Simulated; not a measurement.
**H5OSi2+: structure from calculated spectroscopic constants**

These gas-phase data were calculated for one isomer of H5OSi2+ at BLYP-D3(BJ)/def2-SVP (harmonic, unscaled wavenumbers; equilibrium rotational constants with average atomic masses):

```
rotational constants            : 51.35, 2.736, 2.685 GHz
all wavenumbers above 1500 cm⁻¹ : 2290, 2255, 2254, 2222, 2219
```

Candidates:

(1) `[OH+]1[SiH2][SiH2]1`, a singlet
(2) `[SiH2+]O[SiH3]`, a singlet
(3) `O[SiH+][SiH3]`, a singlet

Question: Which candidate do the data belong to?

Answer: Candidate (2). No mode falls between 3300 and 4000 cm⁻¹, where the O–H stretch of (1), (3) would stand.

The same quantities for all candidates:

```
     rotational constants (GHz)   wavenumbers above 1500 cm⁻¹  E above the lowest, BLYP-D3(BJ)/def2-SVP (kcal/mol)
(1)         13.61, 5.294, 4.226  3576, 2262, 2257, 2215, 2213                                                 15.4
(2)         51.35, 2.736, 2.685  2290, 2255, 2254, 2222, 2219                                                  0.0
(3)         19.31, 3.163, 2.813  3637, 2239, 2213, 2183, 2172                                                 14.3
```

Each candidate is one conformer. Programs: an electronic-structure code.

Cost: 7 timed runs behind this (inputs of 8 atoms) took 8.1 to 53 s of wall time each (median 45 s), on one thread of Arm Neoverse V2. Launch command: `dft run input.yaml --threads 1 --pin off --max-ram 2610MiB --events-out events.jsonl --progress --plain --runs-dir runs`. The hosts were shared, so the times are rough. The program was a development build.
